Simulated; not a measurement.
A run for the program: R-PBE/def2-TZVPPD on CH4O (SMILES CO). Files ending in .json are basis or fitting sets from the Basis Set Exchange.

Input:
```yaml
crystal:
  periodic: [false, false, false]
  atoms:
    - {symbol: C, position_ang: [-0.28957576, -0.54513013, 0.09042057]}
    - {symbol: O, position_ang: [-0.19981900, 0.76840916, 0.63523847]}
    - {symbol: H, position_ang: [-1.26774162, -0.73014181, -0.36514962]}
    - {symbol: H, position_ang: [-0.15096621, -1.23493985, 0.92131817]}
    - {symbol: H, position_ang: [0.49238356, -0.73348848, -0.65194804]}
    - {symbol: H, position_ang: [-0.27796781, 1.41031733, -0.07700710]}
basis:
  gaussian:
    orbitals: def2-TZVPPD.json
hamiltonian:
  xc: {name: PBE}
scf: {lower_state_search: off}
```

Task: Predict the final total energy.

Result: -115.6343 hartree.
